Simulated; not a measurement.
Reading a saddle point

A first-order saddle point of CH$_{6}$AlCl, singlet, PBE0-D4/def2-TZVP, with one imaginary mode of 484i cm⁻¹:

```xyz
9
angstrom
Al -0.9894 0.4771 0.0157
C 1.0127 0.1589 -0.1052
H -1.7026 0.7080 -1.3769
H -1.4675 1.1096 1.3843
H 0.0213 -1.2120 0.1633
Cl -1.1255 -1.9836 0.3766
H 1.4391 -0.3934 -0.9471
H 1.5691 -0.0808 0.8044
H 1.2429 1.2161 -0.3152
```

Basis: def2-TZVPP and def2-QZVPP; cores frozen in the correlated methods. Extrapolation: Hartree–Fock as exp(−7.88 √X), correlation as X^−2.97.

(1) Which contacts change along the imaginary mode, and what lies on either side? (Judge from chemistry; the calculation decides.)

(2) Which side is lower, and how far does the saddle lie above each? (Judge from chemistry; the value comes from the calculation.)

T1 diagnostic: at most 0.010.

Results:

(1) Computed: The step is CH₅Al ([CH3][AlH2]) + HCl → AlH₂Cl ([AlH2][Cl]) + CH₄, with the molecules in contact on both sides. Shortening one way: Al1–Cl6, C2–H5; lengthening the same way: Al1–C2, H5–Cl6.
```
   pair  one side (Å)  saddle (Å)  other side (Å)
Al1–Cl6          2.66        2.49            2.11
  C2–H5          2.87        1.71            1.09
 Al1–C2          1.97        2.03            2.82
 H5–Cl6          1.28        1.40            2.89
```

(2) The calculation gives: The side with Al1–Cl6, C2–H5 short is lower by 38.81 kcal/mol; the saddle lies 46.06 kcal/mol above it and 7.25 kcal/mol above the other (CCSD(T) at an estimated basis limit (MP2 extrapolated from triple and quadruple zeta, plus CCSD(T) − MP2 in triple zeta); electronic energies).

Hydrogen chloride, the by-product of chloride precursors, can attack films and sites by steps of this kind.

Labels in which every atom is bracketed show which atoms are joined, not bond orders.

For scale, one of the runs: CCSD(T)/def2-TZVPP, 199 basis functions, launched by `dft run in.yaml --threads 2 --pin off --events-out ev --progress --plain --max-ram 4352MiB`. Time: 44 s of wall clock on 2 CPU threads of an Arm Neoverse V1; the host was shared. Peak host memory: 2.2 GiB.
